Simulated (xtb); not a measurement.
Species: C$_{2}$H$_{4}$, SMILES `C=C` (charge 0, multiplicity 1).

Question: Give a relaxed geometry from xtb with GFN2-xTB.

Answer: The relaxation ends at planar ethylene, which has a single conformer.
Z-matrix (Å, degrees):
```
C
C 1 1.3164
H 1 1.0778 2 122.00
H 2 1.0778 1 122.00 3 0.00
H 2 1.0778 4 116.00 1 179.99
H 1 1.0778 3 116.00 2 -179.99
```
